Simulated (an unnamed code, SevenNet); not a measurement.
Elastic constant C12 (GPa) of 29 elemental solids other than molecular ones, computed with the machine-learned potential SevenNet-0 (trained on PBE and PBE+U data) and with r²SCAN (unnamed code, PAW). The set holds measured phases with no doubt noted on the run or the magnetic state but for the caveats below. 4 more of the class have both values but aren't in it, for one of these reasons: built or high-temperature cells, doubts on the run or the magnetic state, unlike cells, values of zero, layered or molecular crystals. Solids without a value at one level (not run, failed, or a magnetic order lost), or held back for tests, aren't counted.

All rows, in order of the shift (worked out from unrounded values):

```
solid                 SevenNet-0  r²SCAN  shift (%)
--------------------  ----------  ------  ---------
hcp Be                       104    18.6        -82
diamond                      267     120        -55
hcp Zn                      86.5    45.0        -48
hcp Os                       374     237        -37
bcc Li                      16.7    12.2        -27
double-hcp La               22.2    16.5        -25
hcp Zr                      83.9    65.1        -22
hcp Re                       337     292      -13.3
fcc Ir                       287     249      -13.2
fcc Rh                       228     199      -12.6
hcp Cd                      47.1    41.3      -12.3
hcp Y                       33.1    29.1      -11.9
hcp Ti                       101    89.1      -11.8
hcp Mg                      29.4    26.0      -11.7
diamond-structure Si        69.5    61.6      -11.4
hcp Tc                       271     242      -10.7
hcp Sc                      43.5    42.9       -1.4
fcc Pt                       237     242       +2.3
fcc Sr                      9.88    10.2       +2.9
fcc Al                      67.4    73.3       +8.7
fcc Ag                      84.3    92.7       +9.9
bcc Na                      6.41    7.10      +10.7
fcc Au                       130     144      +11.0
fcc Cu                       126     143      +13.4
fcc Pd                       150     170      +13.8
fcc Ca                      13.1    15.5      +18.1
fcc Pb                      33.2    40.9        +23
diamond-structure Ge        34.2    43.8        +28
bcc K                       2.01    3.21        +59
```

The shift from SevenNet-0 to r²SCAN has a median of -11.4 %, and eight in ten lie between -39 % and +19.1 %; r²SCAN is the larger in 12 of 29. Each level is at its own cell, so the shift holds the change of volume too.

The unnamed code's runs of these crystals have no spin polarisation. A magnetic state wasn't tried for fcc Pd, hcp Sc, fcc Pt, hcp Ti, hcp Y, fcc Rh with meta-GGA or hybrid levels, which favour moments.

Spin–orbit coupling is left out, also for the solids with elements from indium on (fcc Pt, hcp Os, double-hcp La, fcc Ir, hcp Re, fcc Pb, fcc Au); its size isn't shown.

Each level is taken at its own relaxed cell. The unnamed code's density-functional and Hartree–Fock values are scalar-relativistic unless marked +SOC, with PAW data made under PBE.
